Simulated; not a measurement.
Input file:

```yaml
crystal:
  periodic: [false, false, false]
  atoms:
    - {symbol: B, position_ang: [0.000000, -0.003039, 1.482770]}
    - {symbol: Al, position_ang: [0.000000, -0.003039, -0.757681]}
    - {symbol: H, position_ang: [0.000000, 1.121957, 2.229016]}
    - {symbol: H, position_ang: [0.000000, -1.008019, 2.149406]}
basis:
  gaussian: {orbitals: def2-TZVP}
magnetization: {spin_polarized: false}
correlation: {method: ccsd, electrons: valence}
scf: {lower_state_search: off}
output: {forces: true}
```

```sh
$ dft run in.yaml --threads 1 --pin off --events-out ev --progress --plain --max-ram 2393MiB
```

Output:

```
these checks for a lower state are left out or cut short: starts, cluster_reference, orbital_swaps, neighbouring_geometries, increment
527 factors; integrals over basis functions are off by at most 9.9e-4 eV
mean field evaluation 1: about -7283.1114 eV, gradient 1.2e1 eV
mean field evaluation 2: about -7283.1119 eV, gradient 1.2e1 eV
mean field evaluation 4: about -7284.0227 eV, gradient 1.2e0 eV
mean field evaluation 8: about -7284.0333 eV, gradient 1.3e-3 eV
mean field -7284.03326078 eV, -267.6832850386 hartree, gradient 1.1e-6 eV, S^2 0.000000; 0 other end points of the search recorded, 0 dependent functions left out; unrestricted orbitals would lower it
6 core orbitals not correlated: weight in the atoms' cores, before any rotation towards them, 1.000 or more for the frozen orbitals, at most 0.000 for the correlated occupied ones
reference -7284.03326078 eV, -267.6832850386 hartree; 4, 4 occupied and 70, 70 virtual orbitals, 527 factors
second order -3.97221945 eV of doubles, -0.00000000 eV of singles
cycle   1  -4.63419730 eV  change   -6.6e-1 eV  update   7.7e-2
cycle   2  -4.93780951 eV  change   -3.0e-1 eV  update   3.4e-2
cycle   3  -4.95882093 eV  change   -2.1e-2 eV  update   1.1e-2
cycle   4  -4.95885014 eV  change   -2.9e-5 eV  update   4.7e-3
cycle   5  -4.95862891 eV  change    2.2e-4 eV  update   2.3e-3
cycle   6  -4.95883785 eV  change   -2.1e-4 eV  update   1.2e-3
cycle   7  -4.95928214 eV  change   -4.4e-4 eV  update   5.4e-4
cycle   8  -4.95943806 eV  change   -1.6e-4 eV  update   1.8e-4
cycle   9  -4.95939949 eV  change    3.9e-5 eV  update   7.0e-5
cycle  10  -4.95939818 eV  change    1.3e-6 eV  update   2.6e-5
cycle  11  -4.95940140 eV  change   -3.2e-6 eV  update   9.9e-6
cycle  12  -4.95939879 eV  change    2.6e-6 eV  update   3.0e-6
cycle  13  -4.95939764 eV  change    1.2e-6 eV  update   1.4e-6
the calculation of the forces begins
Total energy: -7288.99265842 eV, -267.8655395401 hartree
Atom 0 at     0.000000    -0.003039     1.482770 Å, force    -0.000000     1.783796     1.143044 eV/Å
Atom 1 at     0.000000    -0.003039    -0.757681 Å, force     0.000000     0.038109     0.054826 eV/Å
Atom 2 at     0.000000     1.121957     2.229016 Å, force    -0.000000    -1.912021    -1.246953 eV/Å
Atom 3 at     0.000000    -1.008019     2.149406 Å, force     0.000000     0.090115     0.049084 eV/Å
Dipole moment:    -0.000000    -0.036585     0.011306 e Å
Checks for a lower state left out: starts, cluster_reference, orbital_swaps, neighbouring_geometries, increment
```

Forces (eV/Å):
```
B    0.000  1.784  1.143
Al   0.000  0.038  0.055
H    0.000 -1.912 -1.247
H    0.000  0.090  0.049
```

Ran on 1 thread of Arm Neoverse V1, shared host: 3.1 s wall, 0.21 GiB peak host memory.
